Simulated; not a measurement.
A structure relaxed at PBE0-D4/def2-TZVP, charge 0, multiplicity 1:

```
atom   x (Å)   y (Å)   z (Å)
  C1   0.984  -0.333   0.582
  C2  -0.128   0.357  -0.181
  O3   0.052   0.087  -1.551
  C4  -1.450  -0.102   0.279
  N5  -2.493  -0.444   0.620
  H6   0.892  -0.141   1.652
  H7   0.945  -1.409   0.408
  H8   1.943   0.049   0.230
  H9  -0.087   1.438   0.014
 H10  -0.658   0.498  -2.052
```

Task: Give its formula and SMILES.

Result: C3H5NO, `CC(O)C#N`.

Task: Summarise the bond lengths by kind.

Result: 2 × C–C 1.473 to 1.515 Å; 4 × C–H 1.090 to 1.099 Å; 1 × C–O 1.408 Å; 1 × H–O 0.962 Å; 1 × C–N 1.150 Å.

Program: an electronic-structure code.

Wall-clock time of a run on this molecule: PBE0-D4/def2-TZVP vibrational analysis, 3 min. It ran on 2 threads of Arm Neoverse V1. Shared host; development build.
